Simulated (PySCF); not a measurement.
Gas-phase reaction: 2 C₃H₈ + 2 C₃H₄ (propyne) = 3 C₄H₈ (1-butene)

Computed with PySCF (xtb for GFN2) and rigid-rotor harmonic-oscillator thermochemistry at 1 bar. The comparison is the NASA 1993 polynomial table, which mixes measured and estimated data. S°(298 K) at PBE0/def2-TZVP differs from the NASA 1993 table for C₄H₈ (1-butene) (-15 J/mol/K); whether the harmonic model or the table's entry is off was not settled. † marks an energy on the PBE0/def2-TZVP geometry and frequencies; other levels use their own. MP2 freezes the core. All species are closed-shell singlets. MP2 isn't extrapolated to the basis-set limit; its ΔH°(298 K) is -146.0 kJ in def2-SVP and -143.2 kJ in def2-TZVPP. The harmonic model lacks anharmonicity and excited electronic states, which grow with temperature; levels with a mode under 35 cm⁻¹ are left out. Internal rotation in C₃H₈, C₄H₈ (1-butene) is treated as a harmonic vibration of one conformer, which makes the entropy rough.

```
level              ΔH°(298 K), kJ  minus table  ΔG°(1800 K), kJ
-----------------  --------------  -----------  ---------------
table                      -161.3            -             45.7
GFN2-xTB                   -115.6         45.7            146.3
MP2/def2-SVP†              -146.0         15.3            122.0
MP2/def2-TZVPP†            -143.2         18.1            124.7
PBE/def2-TZVP†             -163.6         -2.3            104.3
PBE0/def2-QZVP†            -172.3        -11.0             95.6
PBE0/def2-TZVP             -173.0        -11.7             94.9
r2SCAN/def2-TZVP†          -170.8         -9.5             97.1
LDA/def2-TZVP†             -215.7        -54.4             52.3
```
